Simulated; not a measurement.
Input:

Input:
```yaml
crystal:
  periodic: [false, false, false]
  atoms:
    - {symbol: C, position_ang: [1.17148061, -0.30103000, -0.02185938]}
    - {symbol: C, position_ang: [0.00707414, 0.65997832, -0.12802736]}
    - {symbol: N, position_ang: [-1.27918118, -0.05648449, 0.03431982]}
    - {symbol: H, position_ang: [2.13081144, 0.22925184, 0.07838298]}
    - {symbol: H, position_ang: [1.10795195, -1.02382691, 0.85462919]}
    - {symbol: H, position_ang: [1.26619138, -0.95524367, -0.90428970]}
    - {symbol: H, position_ang: [0.08038441, 1.35802371, 0.72559417]}
    - {symbol: H, position_ang: [-1.20429109, -0.82735961, 0.73657031]}
    - {symbol: H, position_ang: [-1.49810838, -0.53914382, -0.83180536]}
basis:
  gaussian:
    orbitals: STO-3G
hamiltonian:
  xc: {name: PBE0}
total_charge: -1
```

### Question
Which total energy does the run end on?

### Answer
-132.48672 Eh (PBE0/STO-3G). The basis has 21 functions.

It need not be the lowest isomer of its formula. Whether it binds its extra electron was not tested at this geometry.
